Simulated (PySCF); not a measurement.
**[BF2]+ (SMILES F[B+]F): RPA/STO-3G**

Aim: the vertical ionisation energy of [BF2]+ at RPA/STO-3G, from 2 runs. The job is set up through a Python script.

The results are computed with PySCF 2.14.0.

**1. The structure to begin with**

[BF2]+ has 3 atoms, charge +1, and is taken as a singlet. As SMILES, `F[B+]F`. The shape comes from GFN2-xTB, which is rough for such elements, and wasn't checked as a minimum.

Bond lengths: F1–B2 1.219 Å, B2–F3 1.219 Å. Angles: F1–B2–F3 179.9°.

**2. The energy at RPA/STO-3G**

Input file input.xyz:

```xyz
3
BF2
F      0.327370     1.133870     0.305680
B      0.000740    -0.000320     0.000370
F     -0.328120    -1.133550    -0.306050
```

Input file job.py:

```python
from pyscf import gto
from pyscf.gw.rpa import RPA

system = gto.Mole()
system.atom = 'input.xyz'
system.max_memory = 1860
system.verbose = 3
system.basis = 'sto-3g'
system.charge = 1
system.build()

calc0 = system.RHF()
calc0.conv_tol = 1e-10
calc0.kernel()
if not calc0.converged:
    calc0 = calc0.newton().run(calc0.mo_coeff, calc0.mo_occ)

rpa = RPA(calc0, frozen=3)
rpa.kernel()
e_exx = calc0.e_tot
energy = e_exx + rpa.e_corr
print(f'total energy: {energy:.8f} hartree')
```

The run is started by

```bash
$ OMP_NUM_THREADS=1 python job.py
```

The log of the run:

```text
converged SCF energy = -220.272137983078
E(RPA) = -220.387523877224  E_corr = -0.111408696516063  E_hf = -220.276115180708
total energy: -220.38354668 hartree
```

Run time: 0.77 s. Hardware: 1 thread of Intel Xeon Platinum 8488C (Sapphire Rapids), shared host; peak memory 0.12 GiB.

**3. Doublet [BF2]2+, same level**

Input file input.py:

```python
from pyscf import gto, scf
from pyscf.gw.urpa import URPA

system = gto.M(
    atom='''
F      0.618640     2.142704     0.577651
B      0.001398    -0.000605     0.000699
F     -0.620057    -2.142099    -0.578351
''',
    unit='bohr',
    basis='sto-3g',
    charge=2,
    max_memory=1860,
    verbose=3,
    spin=1,
)

mf = scf.UHF(system)
mf.conv_tol = 1e-10
mf.kernel()
if not mf.converged:
    mf = mf.newton().run(mf.mo_coeff, mf.mo_occ)

rpa = URPA(mf, frozen=3)
rpa.kernel()
e_exx = mf.e_tot
e_final = e_exx + rpa.e_corr
print('Final energy', e_final)
```

The run is started by

```bash
$ OMP_NUM_THREADS=1 python input.py
```

The log of the run:

```text
converged SCF energy = -219.420456065906  <S^2> = 0.9390299  2S+1 = 2.180853
E(URPA) = -219.534796993843  E_corr = -0.110011216565335  E_hf = -219.424785777277
Final energy -219.53046728247148
```

It took 0.67 s on 1 thread of Intel Xeon Platinum 8488C (Sapphire Rapids), shared host; peak memory 0.12 GiB.

**4. Summary of results**

At RPA/STO-3G, 3 core orbitals frozen:

| quantity | value |
| --- | --- |
| singlet [BF2]+: total energy | -220.38355 Eh |
| singlet [BF2]+: HOMO energy (Hartree–Fock orbitals) | -24.98 eV |
| singlet [BF2]+: LUMO energy (Hartree–Fock orbitals) | -1.62 eV |
| singlet [BF2]+: HOMO–LUMO gap (Hartree–Fock orbitals) | 23.35 eV |
| singlet [BF2]+: RPA correlation energy (valence) | -111.4 mEh |
| doublet [BF2]2+: total energy | -219.53047 Eh |
| doublet [BF2]2+: HOMO energy (Hartree–Fock orbitals) (highest over α and β) | -34.01 eV |
| doublet [BF2]2+: LUMO energy (Hartree–Fock orbitals) (lowest over α and β) | -21.31 eV |
| doublet [BF2]2+: RPA correlation energy (valence) | -110.0 mEh |
| doublet [BF2]2+: ⟨S²⟩ | 0.939 |
| vertical ionisation energy (to the doublet dication) | 23.213 eV |

The vertical ionisation energy comes to 23.21 eV (535 kcal/mol). ⟨S²⟩ (doublet [BF2]2+) is 0.94 where a pure doublet has 0.75: the reference is spin-contaminated. Mulliken charges (doublet [BF2]2+) of the mean-field density run from +0.37 on F3 to +1.26 on B2; they depend strongly on the basis.
